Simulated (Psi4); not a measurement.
The Psi4 input:
```
memory 2 GB

molecule mol {
0 2
C     0.018388    1.092612    0.317932
C     0.043221   -1.098873    0.292968
C     0.863642    0.014546   -0.417822
C    -0.646975   -0.002427   -0.430534
H    -0.115419    1.126840    1.415201
H    -0.006769    2.101571   -0.114359
H    -0.089492   -1.161107    1.389138
H     0.040819   -2.098035   -0.162198
H    -1.498802   -0.004419   -1.103040
}

set {
  basis sto-3g
  reference uks
}

energy('b3lyp')
print_variables()
```

**Question.** What does this run give for the number of basis functions, dipole moment, nuclear repulsion energy, <S^2>?

**Answer.** 
```
Quantity                        Result
-------------------------  -----------
number of basis functions           25
dipole moment                   0.75 D
nuclear repulsion energy   107.5786 Eh
<S^2>                            0.752
```

These values belong to the state on which the SCF converged, which isn't shown to be the lowest.
